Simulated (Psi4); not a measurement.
# HF/aug-cc-pVDZ (ints tolerance 1e-10, sweep point 5) run of C2H4F2 (SMILES FCCF)

Aim: the vertical ionisation energy of C2H4F2 at HF/aug-cc-pVDZ (ints tolerance 1e-10, sweep point 5), from 2 runs. 

The results are computed with Psi4 1.11.

4 further runs of the same task are left out: 4 set aside as unsound or not needed.

## Step 1: Starting point

C2H4F2: 8 atoms, total charge 0, spin state singlet. As SMILES, `FCCF`. Geometry: relaxed at PBE0-D4/def2-TZVP. This is one conformer, not always the lowest.

Bond lengths: F1–C2 1.378 Å, C2–C3 1.498 Å, C3–F4 1.378 Å, C2–H5 1.094 Å, C2–H6 1.095 Å, C3–H7 1.095 Å, C3–H8 1.094 Å. Some angles: F1–C2–C3 110.9°, C2–C3–F4 110.9°, F1–C2–H5 108.2°, F1–C2–H6 108.3°, C3–C2–H5 110.5°, C3–C2–H6 109.4°, C2–C3–H7 109.4°, C2–C3–H8 110.5°, F4–C3–H7 108.3°, F4–C3–H8 108.2°.

## Step 2: A single-point energy at HF/aug-cc-pVDZ (ints tolerance 1e-10, sweep point 5)

Contents of job.inp:

```
memory 1600 mb

molecule m {
  0 1
  F     -2.48001987     1.46561489     1.65163953
  C     -0.21873580     1.35315729     0.36509509
  C      0.41177132    -1.31540056    -0.33519962
  F     -1.16809641    -2.17938335    -2.21636529
  H     -0.38017510     2.52815120    -1.32815621
  H      1.26658894     2.11263822     1.59088484
  H      2.36007896    -1.40306496    -1.02948500
  H      0.20860687    -2.56173163     1.30160556
  units bohr
  symmetry c1
}

set globals {
  basis aug-cc-pVDZ
  reference rhf
  puream true
  scf_type direct
  ints_tolerance 1e-10
  maxiter 60
}

E = energy("hf")
```

Started as:

```sh
$ psi4 job.inp job.out -n 1
```

job.out:

```text
[...]
  Running in c1 symmetry.
[...]
  Nuclear repulsion =  128.134632075241342
[...]
  Multiplicity = 1
[...]
  Nalpha       = 17
  Nbeta        = 17
[...]
    Number of basis functions: 128
[...]
   @DF-RHF iter   1:  -276.89362465601272   -6.48441e-01   2.74639e-03 ADIIS/DIIS
[...]
   @RHF iter   9:  -276.96511774181187   -1.50520e-07   8.40123e-07 DIIS
[...]
    Orbital Energies [Eh]
    ---------------------
    Doubly Occupied:
       1A    -26.301146     2A    -26.301145     3A    -11.330852
       4A    -11.330153     5A     -1.612281     6A     -1.601325
       7A     -1.053283     8A     -0.884149     9A     -0.737151
      10A     -0.736745    11A     -0.710526    12A     -0.680265
      13A     -0.674368    14A     -0.624726    15A     -0.543853
      16A     -0.530640    17A     -0.512592
[...]
  @RHF Final Energy:  -276.96511774181187
   => Energetics <=
    Nuclear Repulsion Energy =            128.1346320752413419
    One-Electron Energy =                -637.8690672436898694
    Two-Electron Energy =                 232.7693174266366327
    Total Energy =                       -276.9651177418118664
[...]
 Multipole Moments:
 ------------------------------------------------------------------------------------
     Multipole            Electronic (a.u.)      Nuclear  (a.u.)        Total (a.u.)
 ------------------------------------------------------------------------------------
 L = 1.  Multiply by 2.5417464519 to convert [e a0] to [Debye]
 Dipole X            :         -3.3372064            4.4835203            1.1463139
 Dipole Y            :         -0.6529379            0.8772153            0.2242774
 Dipole Z            :         -0.5165922            0.6940443            0.1774522
 Magnitude           :                                                    1.1814504
[...]
```

It took 9.3 s on 1 thread of Intel Xeon at 2.70GHz, shared host; peak memory 0.26 GiB.

## Step 3: The doublet cation at the same level

Contents of job.in:

```
memory 1.6 GB

molecule molecule1 {
  1 2
  F     -2.48001987     1.46561489     1.65163953
  C     -0.21873580     1.35315729     0.36509509
  C      0.41177132    -1.31540056    -0.33519962
  F     -1.16809641    -2.17938335    -2.21636529
  H     -0.38017510     2.52815120    -1.32815621
  H      1.26658894     2.11263822     1.59088484
  H      2.36007896    -1.40306496    -1.02948500
  H      0.20860687    -2.56173163     1.30160556
  units au
  symmetry c1
}

set {
  basis aug-cc-pVDZ
  reference uhf
  puream true
  scf_type direct
  ints_tolerance 1e-10
  maxiter 100
}

E, wfn = energy("hf", return_wfn=True)
```

Started as:

```sh
$ psi4 -n 1 job.in job.out
```

job.out:

```text
[...]
  Running in c1 symmetry.
[...]
  Nuclear repulsion =  128.134632075241342
[...]
  Multiplicity = 2
[...]
  Nalpha       = 17
  Nbeta        = 16
[...]
    Number of basis functions: 128
[...]
   @DF-UHF iter   1:  -276.40186076683568   -1.56678e-01   2.66342e-03 ADIIS/DIIS
[...]
   @UHF iter  24:  -276.50318854323666   -1.67118e-07   9.75144e-07 DIIS
[...]
   @S^2 Observed:                7.644156030E-01
[...]
    Orbital Energies [Eh]
    ---------------------
    Alpha Occupied:
       1A    -26.612771     2A    -26.612769     3A    -11.662640
       4A    -11.661882     5A     -1.914028     6A     -1.901706
       7A     -1.395194     8A     -1.185143     9A     -1.046953
      10A     -1.036360    11A     -1.014224    12A     -0.973492
      13A     -0.972927    14A     -0.928124    15A     -0.852569
      16A     -0.839460    17A     -0.824171
    Alpha Virtual:
      18A     -0.114256    19A     -0.088832    20A     -0.080366
      21A     -0.078218    22A     -0.056680    23A     -0.046288
      24A     -0.031224    25A     -0.013137    26A      0.000221
[...]
  @UHF Final Energy:  -276.50318854323666
   => Energetics <=
    Nuclear Repulsion Energy =            128.1346320752413419
    One-Electron Energy =                -627.8189453664955408
    Two-Electron Energy =                 223.1811247480174814
    Total Energy =                       -276.5031885432366607
  UHF NO Occupations:
  HONO-2 :   15  A 1.9977262
  HONO-1 :   16  A 1.9969651
[...]
 Multipole Moments:
 ------------------------------------------------------------------------------------
     Multipole            Electronic (a.u.)      Nuclear  (a.u.)        Total (a.u.)
 ------------------------------------------------------------------------------------
 L = 1.  Multiply by 2.5417464519 to convert [e a0] to [Debye]
 Dipole X            :         -2.5942115            4.4835203            1.8893088
 Dipole Y            :         -0.5075590            0.8772153            0.3696562
 Dipole Z            :         -0.4015736            0.6940443            0.2924707
 Magnitude           :                                                    1.9472218
[...]
```

It took 11 s on 1 thread of Intel Xeon at 2.70GHz, shared host; peak memory 0.26 GiB.

## Step 4: Results

Level: HF/aug-cc-pVDZ (ints tolerance 1e-10, sweep point 5).

```
                                          quantity          value
                      singlet C2H4F2: total energy  -276.96512 Eh
                     singlet C2H4F2: dipole moment         3.00 D
                       singlet C2H4F2: HOMO energy      -13.95 eV
                       singlet C2H4F2: LUMO energy        0.87 eV
                     singlet C2H4F2: HOMO–LUMO gap       14.82 eV
                      doublet cation: total energy  -276.50319 Eh
doublet cation: HOMO energy (highest over α and β)      -21.93 eV
 doublet cation: LUMO energy (lowest over α and β)      -11.19 eV
                              doublet cation: ⟨S²⟩          0.764
vertical ionisation energy (to the doublet cation)      12.570 eV
```

What this shows: Removing an electron at fixed nuclei costs 12.57 eV (1213 kJ/mol). The negative HOMO energy of the first species, 13.95 eV, lies 1.38 eV above that difference.
